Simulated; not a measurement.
Input for the program: R-CCSD(T)/aug-cc-pVDZ on CHN (SMILES C#N) with ghost functions.

Input:
```yaml
crystal:
  periodic: [false, false, false]
  atoms:
    - {symbol: C, position_ang: [-0.21763107, -0.26152647, 2.97426169]}
    - {symbol: N, position_ang: [-0.26656735, -0.34829634, 4.11699765]}
    - {symbol: H, position_ang: [-0.17157858, -0.18329102, 1.90091227]}
basis:
  gaussian:
    orbitals: aug-cc-pVDZ
    ghost_atoms:
      - {symbol: O, position_ang: [-0.08341499, -0.07770817, -0.10327484]}
      - {symbol: H, position_ang: [0.70905031, -0.23245263, -0.62766798]}
      - {symbol: H, position_ang: [-0.82821435, -0.23088250, -0.69383275]}
magnetization: {spin_polarized: false}
correlation: {method: ccsd_t, electrons: outside_noble_gas}
scf: {lower_state_search: off}
```

**Question.** Give the final energy of this run.

**Answer.** -93.2035 hartree (reference determinant -92.8881, T1 diagnostic 0.014).
